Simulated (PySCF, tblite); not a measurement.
# C5H10O2: Lewis adducts, NMR shifts

Aim: compute the Lewis adducts, NMR shifts of C5H10O2 (`COC(=O)C(C)C`).

Computed with tblite 0.8.0 and PySCF 2.14.0 and routines of our own; the level stands in each step. Atoms count from 0.

## 1. The starting structure

17 atoms, charge 0, multiplicity 1; geometry from: start built from the parent or by distance geometry.

## 2. Geometry optimisation with GFN2-xTB

The job: settings as JSON, then the geometry in Å.

```
{"job": {"kind": "relax", "xc": "GFN2-xTB", "basis": "xTB"}, "charge": 0, "multiplicity": 1}
C      2.812000    -0.394600     0.124500
O      1.428100    -0.321000     0.547800
C      0.604400     0.229900    -0.327900
O      0.911700     0.682400    -1.449000
C     -0.828200     0.240600     0.237300
C     -1.694500     1.281900    -0.498900
C     -1.434200    -1.140900     0.090300
H      2.890500    -0.992300    -0.768200
H      3.194800     0.612000    -0.047700
H      3.379600    -0.858300     0.926100
H     -0.775000     0.527700     1.276400
H     -2.692900     1.325200    -0.048900
H     -1.804200     1.051100    -1.538200
H     -1.224900     2.277200    -0.424800
H     -1.486100    -1.451600    -0.944700
H     -0.845500    -1.885100     0.667500
H     -2.449600    -1.160100     0.511500
```

Run with:

```sh
> OMP_NUM_THREADS=1 python redox_run.py task.json out
```

This one command runs all jobs of the session in turn.

Output:

```text
step      E/eV     max force
  0    -651.54026    3.289
  1    -651.61369    3.762
  2    -651.67899    0.682
  3    -651.68558    0.260
  4    -651.68993    0.200
  5    -651.69295    0.212
  6    -651.69534    0.143
  7    -651.69658    0.074
  8    -651.69729    0.073
  9    -651.69776    0.062
 10    -651.69822    0.058
 11    -651.69864    0.057
 12    -651.69896    0.042
 13    -651.69920    0.043
 14    -651.69941    0.036
 15    -651.69961    0.034
 16    -651.69977    0.034
 17    -651.69990    0.032
 18    -651.70003    0.030
 19    -651.70017    0.032
 20    -651.70035    0.038
 21    -651.70054    0.033
 22    -651.70075    0.039
 23    -651.70098    0.038
 24    -651.70122    0.044
 25    -651.70142    0.032
 26    -651.70156    0.032
 27    -651.70167    0.032
 28    -651.70180    0.026
 29    -651.70195    0.030
 30    -651.70207    0.025
 31    -651.70216    0.026
 32    -651.70224    0.027
 33    -651.70234    0.027
 34    -651.70243    0.021
 35    -651.70252    0.022
 36    -651.70260    0.021
 37    -651.70269    0.028
 38    -651.70279    0.031
 39    -651.70289    0.025
 40    -651.70298    0.020
 41    -651.70306    0.022
 42    -651.70313    0.024
 43    -651.70319    0.024
 44    -651.70324    0.023
 45    -651.70329    0.018
 46    -651.70334    0.020
 47    -651.70340    0.020
 48    -651.70346    0.022
 49    -651.70352    0.019
 50    -651.70359    0.023
 51    -651.70364    0.020
 52    -651.70367    0.014
 53    -651.70369    0.011
 54    -651.70371    0.013
 55    -651.70374    0.016
 56    -651.70376    0.015
 57    -651.70379    0.012
 58    -651.70381    0.015
 59    -651.70385    0.017
 60    -651.70389    0.014
 61    -651.70392    0.013
 62    -651.70394    0.014
 63    -651.70397    0.015
 64    -651.70401    0.018
 65    -651.70405    0.019
 66    -651.70408    0.013
 67    -651.70409    0.011
 68    -651.70411    0.012
 69    -651.70415    0.017
 70    -651.70419    0.019
 71    -651.70424    0.021
 72    -651.70430    0.020
 73    -651.70436    0.016
 74    -651.70440    0.014
 75    -651.70443    0.013
 76    -651.70445    0.009
```

Relaxation path: (not every step is listed)

```csv
step,energy from step 0 (eV),largest force (eV/Å)
0,0.0000,3.2890
1,-0.0734,3.7618
2,-0.1387,0.6824
3,-0.1453,0.2596
4,-0.1497,0.2002
5,-0.1527,0.2118
6,-0.1551,0.1433
7,-0.1563,0.0738
8,-0.1570,0.0726
14,-0.1591,0.0357
20,-0.1601,0.0381
26,-0.1613,0.0320
32,-0.1620,0.0275
38,-0.1625,0.0308
44,-0.1630,0.0228
50,-0.1633,0.0233
56,-0.1635,0.0148
62,-0.1637,0.0139
68,-0.1639,0.0119
71,-0.1640,0.0213
72,-0.1640,0.0197
73,-0.1641,0.0164
74,-0.1641,0.0139
75,-0.1642,0.0133
76,-0.1642,0.0095
```

Close pairs (by a distance rule), those that changed most:

```csv
bond,before (Å),after (Å),change (Å)
C2–O3,1.247,1.202,-0.046
C0–O1,1.449,1.421,-0.028
C2–C4,1.540,1.517,-0.023
C6–H15,1.111,1.088,-0.023
O1–C2,1.322,1.340,+0.018
C4–C5,1.542,1.524,-0.017
C5–H12,1.070,1.087,+0.017
C4–C6,1.516,1.532,+0.017
```

The end geometry stands in the next job.

## 3. Vibrational analysis with GFN2-xTB

The job: settings as JSON, then the geometry in Å.

```
{"job": {"kind": "ir", "xc": "GFN2-xTB", "basis": "xTB"}, "charge": 0, "multiplicity": 1}
C      2.793719    -0.360775     0.128088
O      1.451520    -0.215141     0.571124
C      0.566436     0.205306    -0.343403
O      0.862028     0.468861    -1.477981
C     -0.831735     0.253278     0.243223
C     -1.670118     1.302604    -0.477908
C     -1.439304    -1.146000     0.098573
H      2.832827    -0.988859    -0.764058
H      3.220753     0.615024    -0.111825
H      3.337502    -0.823132     0.947776
H     -0.744331     0.492616     1.306700
H     -2.701708     1.262275    -0.137968
H     -1.642144     1.122130    -1.549499
H     -1.277543     2.298867    -0.289539
H     -1.500558    -1.421573    -0.951911
H     -0.830365    -1.880827     0.620246
H     -2.440975    -1.160592     0.521494
```

Output:

```text
mode    cm-1     km/mol
  1      23.8      1.63
  2      38.2      0.30
  3     134.2      1.34
  4     178.5      0.53
  5     191.1      1.94
  6     229.7      2.82
  7     273.1      6.01
  8     300.5     11.04
  9     335.8      4.17
 10     471.7      0.06
 11     643.5      4.40
 12     714.3     28.98
 13     851.6     20.40
 14     941.4      8.29
 15     950.3      5.78
 16     988.0      3.80
 17    1018.8     18.42
 18    1095.0     12.22
 19    1122.4     11.38
 20    1140.0    209.87
 21    1141.7     24.53
 22    1161.8    100.13
 23    1180.8      9.58
 24    1287.6     11.18
 25    1316.8     22.74
 26    1386.7      6.62
 27    1399.2      2.97
 28    1413.2      3.97
 29    1442.9      7.09
 30    1465.1      4.70
 31    1484.8      2.23
 32    1490.5      0.61
 33    1495.7      6.34
 34    1501.3      7.49
 35    1781.3    389.15
 36    2957.3     25.58
 37    2977.0     15.95
 38    2989.3     16.52
 39    3033.9     17.23
 40    3037.3     24.14
 41    3040.3      8.87
 42    3042.9     52.57
 43    3043.2      9.35
 44    3044.3     36.55
 45    3051.7     21.46
ZPE 375.678  H(298)-E 402.094  G(298)-E 287.908 kJ/mol  S 382.98 J/(mol K)
```

The strongest bands and the atoms that carry them (share of the mass-weighted mode):

```csv
cm⁻¹,km/mol,atoms
714,29.0,C2 71 %
1140,209.9,"C2 30 %, O1 25 %, C0 15 %, H9 13 %"
1142,24.5,"C4 33 %, H10 17 %, C6 11 %, C5 11 %"
1162,100.1,"O1 25 %, H9 17 %, H7 11 %, C2 10 %"
1781,389.1,"C2 63 %, O3 36 %"
2957,25.6,H10 92 %
3043,52.6,"H11 43 %, H9 16 %, H13 13 %, H14 12 %"
3044,36.5,"H13 54 %, H11 30 %"
```

## 4. Optimising the geometry at PBE0-D3(BJ)/ma-def2-SVP

The job, as its differences from that of step 3:

```diff
@@ -1,2 +1,2 @@
-{"job": {"kind": "ir", "xc": "GFN2-xTB", "basis": "xTB"}, "charge": 0, "multiplicity": 1}
+{"job": {"xc": "PBE0", "basis": "ma-def2-SVP", "d3": "d3bj", "grid": 1, "kind": "geom"}, "charge": 0, "multiplicity": 1}
 C      2.793719    -0.360775     0.128088
```

Output:

```text
step   0  E = -346.38569200  max force = 0.012078
step   1  E = -346.38687320  max force = 0.002379
step   2  E = -346.38695774  max force = 0.001646
step   3  E = -346.38698099  max force = 0.000286
step   4  E = -346.38698129  max force = 0.000137
optimisation converged
```

Wall time 68 s (1 thread of Arm Neoverse V1, shared host); peak memory 0.7 GiB.

Along the way:

```csv
step,energy from step 0 (eV),largest force component (eV/Å)
0,0.0000,0.6211
1,-0.0321,0.1223
2,-0.0344,0.0846
3,-0.0351,0.0147
4,-0.0351,0.0070
```

Distances of close pairs at the start and the end, largest changes first:

```csv
bond,before (Å),after (Å),change (Å)
C6–H14,1.088,1.101,+0.014
C5–H11,1.087,1.100,+0.013
C6–H16,1.087,1.100,+0.013
C5–H12,1.087,1.100,+0.013
C5–H13,1.087,1.100,+0.012
C6–H15,1.088,1.100,+0.012
C0–H9,1.087,1.096,+0.009
C4–H10,1.094,1.102,+0.009
```

Final coordinates:

```csv
atom,x (Å),y (Å),z (Å)
C0,2.7878,-0.3594,0.1899
O1,1.4321,-0.2588,0.5923
C2,0.5808,0.2505,-0.3083
O3,0.9316,0.6295,-1.3973
C4,-0.8423,0.2405,0.2046
C5,-1.6837,1.2909,-0.5035
C6,-1.4189,-1.1693,0.0405
H7,2.8840,-0.9929,-0.7042
H8,3.2012,0.6336,-0.0400
H9,3.3255,-0.8079,1.0330
H10,-0.7903,0.4629,1.2831
H11,-2.7133,1.2794,-0.1160
H12,-1.7168,1.0989,-1.5859
H13,-1.2737,2.3011,-0.3593
H14,-1.4695,-1.4490,-1.0235
H15,-0.8113,-1.9187,0.5683
H16,-2.4402,-1.2097,0.4483
```

```csv
at the end point,value
point group (found at 0.08 Å tolerance),C1
"rotational constants (GHz, main isotopes)","4.762, 1.776, 1.498"
dipole moment (D),1.84
```

## 5. Relaxing the molecule with GFN2-xTB

This step treats HO−, `[OH-]`.

The job: settings as JSON, then the geometry in Å.

```
{"job": {"kind": "relax", "xc": "GFN2-xTB", "basis": "xTB"}, "charge": -1, "multiplicity": 1}
O      0.506400    -0.006100    -0.005300
H     -0.500900     0.008700    -0.023000
```

Output:

```text
step      E/eV     max force
  0    -127.37934    1.033
  1    -127.39472    0.033
  2    -127.39473    0.004
```

The steps of the relaxation:

```csv
step,energy from step 0 (eV),largest force (eV/Å)
0,0.0000,1.0333
1,-0.0154,0.0330
2,-0.0154,0.0040
```

The bond:

```csv
bond,before (Å),after (Å),change (Å)
O0–H1,1.008,0.979,-0.029
```

The final coordinates are the input of the step that follows.

## 6. Vibrational analysis with GFN2-xTB

The job: settings as JSON, then the geometry in Å.

```
{"job": {"kind": "ir", "xc": "GFN2-xTB", "basis": "xTB"}, "charge": -1, "multiplicity": 1}
O      0.492069    -0.005908    -0.005534
H     -0.486556     0.008444    -0.022764
```

Output:

```text
mode    cm-1     km/mol
  1    3396.9    247.99
ZPE 20.318  H(298)-E 28.995  G(298)-E -22.457 kJ/mol  S 172.57 J/(mol K)
```

The strongest bands and the atoms that carry them (share of the mass-weighted mode):

```csv
cm⁻¹,km/mol,atoms
3397,248.0,H1 94 %
```

## 7. Geometry optimisation at PBE0-D3(BJ)/ma-def2-SVP

This step treats HO−, `[OH-]`.

The job: settings as JSON, then the geometry in Å.

```
{"job": {"xc": "PBE0", "basis": "ma-def2-SVP", "d3": "d3bj", "grid": 1, "kind": "geom"}, "charge": -1, "multiplicity": 1}
O      0.492069    -0.005908    -0.005534
H     -0.486556     0.008444    -0.022764
```

Output:

```text
step   0  E = -75.65555322  max force = 0.013210
step   1  E = -75.65573539  max force = 0.001255
step   2  E = -75.65573891  max force = 0.000104
optimisation converged
```

Run time: 0.35 s. Hardware: 1 thread of Arm Neoverse V1, shared host.

Step by step:

```csv
step,energy from step 0 (eV),largest force component (eV/Å)
0,0.0000,0.6793
1,-0.0050,0.0645
2,-0.0051,0.0053
```

The bond:

```csv
bond,before (Å),after (Å),change (Å)
O0–H1,0.979,0.965,-0.014
```

The end geometry:

```xyz
2
HO
O    -0.0802   -0.3013    0.3525
H     0.0857    0.3038   -0.3808
```

```csv
at the end point,value
point group (found at 0.08 Å tolerance),Cinfv
"rotational constants (GHz, main isotopes)","572.4, 572.4"
```

## 8. Single point (C₅H₁₀O₂): wB97X-D3(BJ)/ma-def2-SVP

Geometry: PBE0-D3(BJ)/ma-def2-SVP.

The job: settings as JSON, then the geometry in Å.

```
{"job": {"kind": "sp", "xc": "wB97X", "basis": "ma-def2-SVP", "d3": "d3bj", "grid": 2}, "charge": 0, "multiplicity": 1}
C      2.787823    -0.359392     0.189866
O      1.432055    -0.258809     0.592293
C      0.580804     0.250487    -0.308334
O      0.931614     0.629474    -1.397332
C     -0.842319     0.240460     0.204598
C     -1.683726     1.290858    -0.503530
C     -1.418907    -1.169331     0.040517
H      2.883977    -0.992903    -0.704181
H      3.201158     0.633624    -0.040022
H      3.325498    -0.807873     1.033042
H     -0.790331     0.462944     1.283068
H     -2.713265     1.279403    -0.116004
H     -1.716843     1.098939    -1.585915
H     -1.273706     2.301075    -0.359338
H     -1.469476    -1.448998    -1.023475
H     -0.811341    -1.918658     0.568293
H     -2.440166    -1.209697     0.448315
```

Output:

```text
coarse grid: 13808 points
cycle   1  E = -346.6929834311  dE =  1.086e+00  |g| = 8.690e-01  |ddm| = 4.773e+00
cycle   2  E = -346.6347306397  dE =  5.825e-02  |g| = 1.102e+00  |ddm| = 2.357e+00
cycle   3  E = -346.8475012190  dE = -2.128e-01  |g| = 1.114e-01  |ddm| = 1.371e+00
cycle   4  E = -346.8493608673  dE = -1.860e-03  |g| = 6.034e-02  |ddm| = 1.971e-01
cycle   5  E = -346.8500449213  dE = -6.841e-04  |g| = 9.404e-03  |ddm| = 8.060e-02
cycle   6  E = -346.8500695892  dE = -2.467e-05  |g| = 3.168e-03  |ddm| = 2.216e-02
cycle   7  E = -346.8500731502  dE = -3.561e-06  |g| = 9.602e-04  |ddm| = 9.047e-03
final grid: 132176 points
cycle   8  E = -346.9116746132  dE = -2.634e-05  |g| = 7.296e-03  |ddm| = 5.658e-02
cycle   9  E = -346.9116734705  dE =  1.143e-06  |g| = 8.063e-03  |ddm| = 1.441e-02
cycle  10  E = -346.9116847554  dE = -1.128e-05  |g| = 5.025e-04  |ddm| = 7.336e-03
cycle  11  E = -346.9116847951  dE = -3.966e-08  |g| = 2.962e-04  |ddm| = 9.273e-04
cycle  12  E = -346.9116848111  dE = -1.596e-08  |g| = 8.712e-05  |ddm| = 5.455e-04
cycle  13  E = -346.9116848127  dE = -1.652e-09  |g| = 1.145e-05  |ddm| = 1.238e-04
converged SCF energy = -346.9116848127
```

It took 13 s on 1 thread of Arm Neoverse V1, shared host; peak memory 0.9 GiB.

## 9. Geometry optimisation with GFN2-xTB

This step treats C5H11O2−, `CO[C@H]([O-])C(C)C`.

The job: settings as JSON, then the geometry in Å.

```
{"job": {"kind": "relax", "xc": "GFN2-xTB", "basis": "xTB"}, "charge": -1, "multiplicity": 1}
C      2.804100    -0.365500     0.184600
O      1.421300    -0.250200     0.569300
C      0.598300     0.242900    -0.305100
O      0.929100     0.644100    -1.417900
C     -0.845500     0.236600     0.215900
C     -1.694700     1.289100    -0.512300
C     -1.418500    -1.163500     0.029500
H      2.895400    -0.983900    -0.699200
H      3.210200     0.626800    -0.041300
H      3.316100    -0.810600     1.038300
H     -0.797200     0.459000     1.276200
H     -2.721700     1.272700    -0.116100
H     -1.728000     1.101300    -1.569300
H     -1.266300     2.299200    -0.368200
H     -1.476900    -1.432100    -1.023000
H     -0.817700    -1.916700     0.589300
H     -2.439000    -1.203500     0.451300
H      0.498600    -0.724200    -0.842400
```

Output:

```text
step      E/eV     max force
  0    -665.95586   12.868
  1    -668.55314    5.147
  2    -669.16186    2.537
  3    -669.57208    2.284
  4    -669.67222    1.030
  5    -669.77948    1.006
  6    -669.83433    0.800
  7    -669.86567    0.601
  8    -669.89433    0.500
  9    -669.91419    0.595
 10    -669.93115    0.412
 11    -669.94453    0.343
 12    -669.95725    0.405
 13    -669.96910    0.473
 14    -669.98021    0.438
 15    -669.98824    0.283
 16    -669.99371    0.199
 17    -669.99804    0.203
 18    -670.00188    0.260
 19    -670.00541    0.238
 20    -670.00839    0.168
 21    -670.01078    0.169
 22    -670.01296    0.156
 23    -670.01544    0.183
 24    -670.01861    0.167
 25    -670.02264    0.154
 26    -670.02743    0.179
 27    -670.03332    0.243
 28    -670.04143    0.309
 29    -670.05252    0.415
 30    -670.06543    0.432
 31    -670.07863    0.409
 32    -670.09099    0.309
 33    -670.07889    0.937
 34    -670.10497    0.290
 35    -670.11085    0.247
 36    -670.12518    0.322
 37    -670.13102    0.190
 38    -670.13536    0.177
 39    -670.14303    0.213
 40    -670.14521    0.155
 41    -670.14803    0.094
 42    -670.14950    0.090
 43    -670.15107    0.100
 44    -670.15244    0.103
 45    -670.15371    0.086
 46    -670.15480    0.073
 47    -670.15596    0.100
 48    -670.15736    0.125
 49    -670.15900    0.115
 50    -670.16063    0.099
 51    -670.16202    0.096
 52    -670.16322    0.090
 53    -670.16424    0.075
 54    -670.16512    0.064
 55    -670.16566    0.071
 56    -670.16602    0.054
 57    -670.16636    0.047
 58    -670.16677    0.053
 59    -670.16727    0.057
 60    -670.16785    0.063
 61    -670.16853    0.067
 62    -670.16930    0.066
 63    -670.17008    0.062
 64    -670.17080    0.057
 65    -670.17143    0.066
 66    -670.17198    0.057
 67    -670.17248    0.054
 68    -670.17293    0.057
 69    -670.17332    0.068
 70    -670.17373    0.110
 71    -670.17422    0.083
 72    -670.17499    0.044
 73    -670.17531    0.050
 74    -670.17600    0.066
 75    -670.17649    0.066
 76    -670.17697    0.050
 77    -670.17731    0.036
 78    -670.17762    0.044
 79    -670.17786    0.044
 80    -670.17812    0.048
 81    -670.17842    0.059
 82    -670.17875    0.046
 83    -670.17916    0.054
 84    -670.17992    0.061
 85    -670.18078    0.069
 86    -670.18080    0.181
 87    -670.18201    0.065
 88    -670.18252    0.058
 89    -670.18350    0.100
 90    -670.18387    0.060
 91    -670.18424    0.033
 92    -670.18450    0.037
 93    -670.18471    0.029
 94    -670.18485    0.043
 95    -670.18497    0.024
 96    -670.18512    0.026
 97    -670.18526    0.032
 98    -670.18540    0.035
 99    -670.18559    0.031
100    -670.18582    0.035
101    -670.18619    0.040
102    -670.18674    0.053
103    -670.18746    0.071
104    -670.18830    0.068
105    -670.18924    0.065
106    -670.19027    0.091
107    -670.19122    0.107
108    -670.19078    0.175
109    -670.19237    0.052
110    -670.19268    0.044
111    -670.19318    0.054
112    -670.19341    0.055
113    -670.19386    0.030
114    -670.19406    0.033
115    -670.19428    0.039
116    -670.19461    0.059
117    -670.19514    0.064
118    -670.19571    0.068
119    -670.19619    0.057
120    -670.19652    0.044
121    -670.19669    0.042
122    -670.19684    0.031
123    -670.19699    0.021
124    -670.19711    0.026
125    -670.19717    0.025
126    -670.19724    0.021
127    -670.19729    0.024
128    -670.19738    0.030
129    -670.19750    0.040
130    -670.19768    0.038
131    -670.19787    0.025
132    -670.19804    0.029
133    -670.19815    0.027
134    -670.19824    0.026
135    -670.19831    0.017
136    -670.19835    0.011
137    -670.19837    0.009
```

The steps of the relaxation: (not every step is listed)

```csv
step,energy from step 0 (eV),largest force (eV/Å)
0,0.0000,12.8684
1,-2.5973,5.1467
2,-3.2060,2.5373
3,-3.6162,2.2836
4,-3.7164,1.0295
5,-3.8236,1.0057
6,-3.8785,0.8004
7,-3.9098,0.6009
8,-3.9385,0.4995
20,-4.0525,0.1680
32,-4.1351,0.3087
44,-4.1966,0.1026
56,-4.2102,0.0538
68,-4.2171,0.0568
80,-4.2223,0.0479
92,-4.2286,0.0368
104,-4.2324,0.0683
116,-4.2387,0.0586
128,-4.2415,0.0300
132,-4.2422,0.0291
133,-4.2423,0.0266
134,-4.2424,0.0264
135,-4.2424,0.0171
136,-4.2425,0.0112
137,-4.2425,0.0095
```

Distances of close pairs at the start and the end, largest changes first:

```csv
bond,before (Å),after (Å),change (Å)
O1–C2,1.298,1.562,+0.264
C0–O1,1.440,1.381,-0.059
C2–C4,1.535,1.578,+0.043
C2–O3,1.228,1.269,+0.040
C6–H15,1.114,1.087,-0.027
C2–H17,1.111,1.134,+0.023
C5–H13,1.107,1.088,-0.019
C0–H7,1.083,1.100,+0.017
```

The end geometry stands in the next job.

## 10. Vibrational analysis with GFN2-xTB

The job: settings as JSON, then the geometry in Å.

```
{"job": {"kind": "ir", "xc": "GFN2-xTB", "basis": "xTB"}, "charge": -1, "multiplicity": 1}
C      2.533640    -0.458350     0.379333
O      1.480401    -0.983047    -0.343476
C      0.572894     0.136832    -0.945789
O      1.170578     1.240462    -1.131773
C     -0.658215     0.185090     0.039742
C     -1.639076     1.238008    -0.460673
C     -1.330061    -1.171674     0.192702
H      3.465852    -0.985102     0.128437
H      2.631693     0.605925     0.103370
H      2.369112    -0.538922     1.470164
H     -0.261831     0.505876     1.010174
H     -2.426877     1.439275     0.270128
H     -2.102979     0.906815    -1.390109
H     -1.087441     2.153360    -0.662680
H     -1.774045    -1.477795    -0.754847
H     -0.586751    -1.912989     0.474498
H     -2.117085    -1.142620     0.952060
H      0.227639    -0.419645    -1.871624
```

Output:

```text
mode    cm-1     km/mol
  1      65.4     10.85
  2      69.7      1.90
  3     185.9      1.34
  4     199.9      0.24
  5     209.4      1.45
  6     229.7      6.26
  7     302.4      8.38
  8     334.6     13.93
  9     380.4      5.20
 10     412.6     28.92
 11     468.6     32.11
 12     585.8    152.74
 13     713.7    108.01
 14     832.5     95.65
 15     935.2     17.12
 16     936.4      2.62
 17     980.9      0.90
 18    1064.8    102.34
 19    1097.1     28.93
 20    1137.4     43.27
 21    1152.0      5.79
 22    1156.7      3.61
 23    1173.2      6.22
 24    1251.8     31.90
 25    1278.9     28.28
 26    1324.7      5.86
 27    1339.3     55.01
 28    1363.9     52.65
 29    1380.3      5.72
 30    1393.2      3.09
 31    1433.1    358.46
 32    1477.4      1.76
 33    1496.0      3.06
 34    1501.8      3.66
 35    1505.2     24.18
 36    1508.4      4.00
 37    1517.3      2.70
 38    2402.1    404.30
 39    2759.7    179.13
 40    2808.3     31.96
 41    2855.6    194.92
 42    2916.8     72.17
 43    2932.3     39.80
 44    2943.4    238.33
 45    2989.5      1.59
 46    2996.5    155.62
 47    3030.3     23.30
 48    3039.1     28.88
ZPE 395.182  H(298)-E 421.355  G(298)-E 309.136 kJ/mol  S 376.39 J/(mol K)
```

Which atoms move in the most intense modes:

```csv
cm⁻¹,km/mol,atoms
586,152.7,"O1 29 %, C2 28 %, O3 18 %"
714,108.0,"C2 58 %, O3 18 %"
1433,358.5,"C2 42 %, O3 18 %"
2402,404.3,H17 95 %
2760,179.1,H9 86 %
2856,194.9,H7 87 %
2943,238.3,"H11 73 %, H16 15 %"
2996,155.6,"H14 49 %, H12 43 %"
```

(Continued in part 2 of 4.)
